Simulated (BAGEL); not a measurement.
**SClO2F (sulfuryl chloride fluoride) at HF/def2-SVP (density fitting with cc-pvqz-jkfit)**

Aim: the vertical singlet–triplet gap of SClO2F (sulfuryl chloride fluoride) at HF/def2-SVP (density fitting with cc-pvqz-jkfit), from 2 runs. 

Program for the calculation: BAGEL 1.2.2.

## Step 1: The molecule

The species is SClO2F (5 atoms), meant as a singlet with charge 0. As SMILES, `O=S(=O)(F)Cl`. The shape is that of a PBE0-D4/def2-TZVP optimisation.

Bond lengths: O1–S2 1.410 Å, S2–O3 1.410 Å, S2–F4 1.551 Å, S2–Cl5 1.994 Å. Angles: O1–S2–O3 123.8°, O1–S2–F4 107.1°, O1–S2–Cl5 108.9°, O3–S2–F4 107.1°, O3–S2–Cl5 108.9°, F4–S2–Cl5 97.8°.

## Step 2: The energy at HF/def2-SVP (density fitting with cc-pvqz-jkfit)

input.json

```json
{ "bagel" : [

{
  "title" : "molecule",
  "basis" : "svp",
  "df_basis" : "cc-pvqz-jkfit",
  "angstrom" : true,
  "geometry" : [
    { "atom" : "O", "xyz" : [      -0.123540,      -0.162690,       1.503010 ] },
    { "atom" : "S", "xyz" : [       0.100210,      -0.145140,       0.111160 ] },
    { "atom" : "O", "xyz" : [       1.158000,      -0.828940,      -0.522160 ] },
    { "atom" : "F", "xyz" : [      -1.214690,      -0.608760,      -0.568390 ] },
    { "atom" : "Cl", "xyz" : [       0.080010,       1.745540,      -0.523620 ] }
  ]
},

{ "title" : "hf", "charge" : 0 },

{ "title" : "print", "file" : "orbitals.molden", "orbitals" : true }

]}
```

Command:

```sh
BAGEL_NUM_THREADS=1 BAGEL input.json > input.out
```

The log of the run:

```text
* using 1 threads per process

  ===============================================================
  ===============================================================

  *** Geometry ***

  { "atom" : "O", "xyz" : [     -0.233457,     -0.307440,      2.840277 ] },
  { "atom" : "S", "xyz" : [      0.189369,     -0.274275,      0.210062 ] },
  { "atom" : "O", "xyz" : [      2.188303,     -1.566470,     -0.986739 ] },
  { "atom" : "F", "xyz" : [     -2.295431,     -1.150390,     -1.074101 ] },
  { "atom" : "Cl", "xyz" : [      0.151197,      3.298593,     -0.989498 ] },

  Number of auxiliary basis functions:      614

  Since a DF basis is specified, we compute 2- and 3-index integrals:
    o Being stored without compression. Storage requirement is 0.030 GB

  Number of basis functions:       78
  Number of electrons      :       58

    * METHOD: MOLECULE                             0.36

  *** RHF ***

  === Nuclear Repulsion ===
   344.6736438269

      * DIIS with orbital gradients will be used.

  === RHF iteration (svp) ===
      0      -1105.25026757          0.02825690           0.11
      1      -1105.40170288          0.02171150           0.10
      2      -1105.59393520          0.00120228           0.10
      3      -1105.59484377          0.00058218           0.10
      4      -1105.59505938          0.00010312           0.10
      5      -1105.59507200          0.00002726           0.10
      6      -1105.59507314          0.00000905           0.10
      7      -1105.59507325          0.00000291           0.10
      8      -1105.59507326          0.00000179           0.10
      9      -1105.59507326          0.00000051           0.10
     10      -1105.59507326          0.00000022           0.10
     11      -1105.59507326          0.00000008           0.10
     12      -1105.59507326          0.00000002           0.10
     13      -1105.59507326          0.00000001           0.10
    * SCF iteration converged.

    * Permanent dipole moment:
           (    0.259377,    -0.645823,     0.376628) a.u.

    * METHOD: HF                                   1.61

    * METHOD: PRINT                                0.02

  ===============================================================
```

Run time: 2.1 s. Hardware: 1 thread of Arm Neoverse V1, shared host; peak memory 0.13 GiB.

## Step 3: The triplet

job.json

```json
{ "bagel" : [

{
  "title" : "molecule",
  "basis" : "svp",
  "df_basis" : "cc-pvqz-jkfit",
  "angstrom" : "true",
  "geometry" : [
    { "atom" : "O", "xyz" : [      -0.123540,      -0.162690,       1.503010 ] },
    { "atom" : "S", "xyz" : [       0.100210,      -0.145140,       0.111160 ] },
    { "atom" : "O", "xyz" : [       1.158000,      -0.828940,      -0.522160 ] },
    { "atom" : "F", "xyz" : [      -1.214690,      -0.608760,      -0.568390 ] },
    { "atom" : "Cl", "xyz" : [       0.080010,       1.745540,      -0.523620 ] }
  ]
},

{ "title" : "uhf", "nopen" : 2 },

{ "title" : "print", "file" : "orbitals.molden", "orbitals" : "true" }

]}
```

Command:

```sh
BAGEL_NUM_THREADS=1 BAGEL job.json > job.out
```

The log of the run:

```text
* using 1 threads per process

  ===============================================================
  ===============================================================

  *** Geometry ***

  { "atom" : "O", "xyz" : [     -0.233457,     -0.307440,      2.840277 ] },
  { "atom" : "S", "xyz" : [      0.189369,     -0.274275,      0.210062 ] },
  { "atom" : "O", "xyz" : [      2.188303,     -1.566470,     -0.986739 ] },
  { "atom" : "F", "xyz" : [     -2.295431,     -1.150390,     -1.074101 ] },
  { "atom" : "Cl", "xyz" : [      0.151197,      3.298593,     -0.989498 ] },

  Number of auxiliary basis functions:      614

  Since a DF basis is specified, we compute 2- and 3-index integrals:
    o Being stored without compression. Storage requirement is 0.030 GB

  Number of basis functions:       78
  Number of electrons      :       58

    * METHOD: MOLECULE                             0.36

  *** Open-shell HF ***

  === Nuclear Repulsion ===
   344.6736438269

      * DIIS with orbital gradients will be used.

  === UHF iteration (svp) ===
      0      -1105.00568694          0.05076497           0.21
      1      -1105.16545584          0.04093205           0.20
      2      -1105.26380846          0.03064392           0.20
      3      -1105.37487273          0.00166801           0.21
      4      -1105.37723162          0.00109651           0.21
      5      -1105.37827707          0.00047271           0.21
      6      -1105.37866663          0.00020631           0.22
      7      -1105.37873676          0.00006872           0.21
      8      -1105.37875030          0.00002750           0.21
      9      -1105.37875369          0.00001676           0.21
     10      -1105.37875476          0.00000980           0.21
     11      -1105.37875530          0.00000418           0.22
     12      -1105.37875536          0.00000186           0.21
     13      -1105.37875537          0.00000110           0.22
     14      -1105.37875537          0.00000063           0.22
     15      -1105.37875538          0.00000034           0.21
     16      -1105.37875538          0.00000020           0.21
     17      -1105.37875538          0.00000011           0.21
     18      -1105.37875538          0.00000006           0.22
     19      -1105.37875538          0.00000003           0.22
     20      -1105.37875538          0.00000002           0.21
     21      -1105.37875538          0.00000001           0.21
    * SCF iteration converged.

    * S^2 (UHF) is 2.0169

    * Permanent dipole moment:
           (    0.213686,    -1.464999,     0.617205) a.u.

    * METHOD: UHF                                  4.84

    * METHOD: PRINT                                0.02

  ===============================================================
```

Wall time 5.4 s (1 thread of Arm Neoverse V1, shared host); peak memory 0.13 GiB.

## Step 4: Outcome

Level: HF/def2-SVP (density fitting with cc-pvqz-jkfit).

| quantity | value |
| --- | --- |
| singlet: total energy | -1105.59507 Eh |
| singlet: dipole moment | 2.01 D |
| singlet: HOMO energy | -13.99 eV |
| singlet: LUMO energy | 2.41 eV |
| singlet: HOMO–LUMO gap | 16.40 eV |
| triplet: total energy | -1105.37876 Eh |
| triplet: dipole moment | 4.08 D |
| triplet: ⟨S²⟩ | 2.017 |
| vertical energy of the triplet above the singlet | 5.886 eV |

What this shows: At this shape the triplet lies 5.89 eV (568 kJ/mol) above the singlet.
